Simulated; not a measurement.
Born–Oppenheimer molecular dynamics of H2OSi (4 atoms, charge 0, multiplicity 1). It goes on from the last frame of an earlier run, with new velocities.

Level of theory: UKS PBE0-D4/def2-SVP.

| Quantity | Value |
| --- | --- |
| ensemble | NVT, Nosé–Hoover chain |
| time step | 0.5 fs |
| steps asked | 166 |
| set temperature | 1500 K |
| thermostat | time constant 100 fs, chain length 3 (defaults) |
| seed | 781913 |

Frames 0.5 fs apart, positions in Å, forces in eV/Å.

Velocities at 40.0 fs (Å/ps):

```
O 6.16 -4.12 -0.82
Si -3.95 3.55 2.02
H 13.50 -6.63 9.15
H -1.27 -26.87 -52.37
```

```xyz
4
Properties=species:S:1:pos:R:3:forces:R:3 time_fs=40.0 energy_less_start_eV=0.076 T=1123
O 1.689 0.518 -0.148 -2.48 -1.11 -0.21
Si 0.235 -0.117 -0.307 1.73 0.17 1.56
H 3.959 -12.218 2.623 0.00 0.00 0.00
H -0.494 -1.083 1.128 0.75 0.94 -1.35
4
Properties=species:S:1:pos:R:3:forces:R:3 time_fs=40.5 energy_less_start_eV=0.056 T=1197
O 1.692 0.516 -0.149 -2.56 -1.14 -0.21
Si 0.234 -0.115 -0.306 1.81 0.18 1.53
H 3.966 -12.221 2.627 0.00 0.00 0.00
H -0.494 -1.095 1.100 0.76 0.96 -1.33
4
Properties=species:S:1:pos:R:3:forces:R:3 time_fs=41.0 energy_less_start_eV=0.028 T=1303
O 1.694 0.513 -0.149 -2.63 -1.16 -0.20
Si 0.232 -0.114 -0.305 1.86 0.19 1.49
H 3.972 -12.225 2.632 0.00 0.00 0.00
H -0.492 -1.105 1.069 0.77 0.98 -1.29
4
Properties=species:S:1:pos:R:3:forces:R:3 time_fs=41.5 energy_less_start_eV=-0.007 T=1440
O 1.696 0.511 -0.149 -2.67 -1.18 -0.19
Si 0.230 -0.112 -0.304 1.89 0.19 1.44
H 3.979 -12.228 2.636 0.00 0.00 0.00
H -0.488 -1.113 1.035 0.77 0.98 -1.25
4
Properties=species:S:1:pos:R:3:forces:R:3 time_fs=42.0 energy_less_start_eV=-0.050 T=1604
O 1.698 0.508 -0.150 -2.68 -1.18 -0.18
Si 0.229 -0.110 -0.302 1.91 0.20 1.38
H 3.986 -12.231 2.641 0.00 0.00 0.00
H -0.482 -1.118 0.998 0.77 0.98 -1.20
4
Properties=species:S:1:pos:R:3:forces:R:3 time_fs=42.5 energy_less_start_eV=-0.100 T=1793
O 1.699 0.505 -0.151 -2.68 -1.18 -0.16
Si 0.228 -0.108 -0.301 1.92 0.20 1.29
H 3.993 -12.235 2.646 0.00 0.00 0.00
H -0.474 -1.121 0.958 0.76 0.97 -1.13
4
Properties=species:S:1:pos:R:3:forces:R:3 time_fs=43.0 energy_less_start_eV=-0.154 T=2001
O 1.700 0.502 -0.151 -2.66 -1.17 -0.14
Si 0.227 -0.106 -0.299 1.92 0.23 1.18
H 3.999 -12.238 2.650 0.00 0.00 0.00
H -0.465 -1.122 0.915 0.74 0.94 -1.03
4
Properties=species:S:1:pos:R:3:forces:R:3 time_fs=43.5 energy_less_start_eV=-0.210 T=2215
O 1.701 0.499 -0.152 -2.61 -1.15 -0.12
Si 0.226 -0.104 -0.297 1.92 0.29 1.02
H 4.006 -12.241 2.655 0.00 0.00 0.00
H -0.454 -1.120 0.871 0.69 0.86 -0.90
4
Properties=species:S:1:pos:R:3:forces:R:3 time_fs=44.0 energy_less_start_eV=-0.264 T=2419
O 1.701 0.496 -0.152 -2.55 -1.12 -0.10
Si 0.225 -0.102 -0.295 1.94 0.39 0.81
H 4.013 -12.244 2.659 0.00 0.00 0.00
H -0.441 -1.117 0.823 0.61 0.73 -0.71
4
Properties=species:S:1:pos:R:3:forces:R:3 time_fs=44.5 energy_less_start_eV=-0.310 T=2592
O 1.701 0.492 -0.153 -2.47 -1.09 -0.08
Si 0.224 -0.101 -0.294 1.97 0.56 0.54
H 4.019 -12.248 2.664 0.00 0.00 0.00
H -0.427 -1.111 0.775 0.50 0.53 -0.46
4
Properties=species:S:1:pos:R:3:forces:R:3 time_fs=45.0 energy_less_start_eV=-0.341 T=2708
O 1.700 0.489 -0.154 -2.37 -1.06 -0.06
Si 0.224 -0.099 -0.292 2.03 0.80 0.20
H 4.026 -12.251 2.668 0.00 0.00 0.00
H -0.411 -1.105 0.725 0.33 0.26 -0.15
4
Properties=species:S:1:pos:R:3:forces:R:3 time_fs=45.5 energy_less_start_eV=-0.351 T=2743
O 1.699 0.485 -0.154 -2.25 -1.01 -0.03
Si 0.224 -0.096 -0.290 2.13 1.13 -0.20
H 4.033 -12.254 2.673 0.00 0.00 0.00
H -0.395 -1.097 0.675 0.12 -0.12 0.23
```

Of the whole run (83 fs, mean temperature of the second half 1791 K): The conserved energy stayed within 0.81 meV per atom of its start (net change -0.12 meV per atom), so the integration is sound. The mean temperature of the second half is 19 % above the set value. A run of 0.083 ps of so small a system gives no equilibrium averages.

The run took 83 s on 1 CPU thread of a shared host.
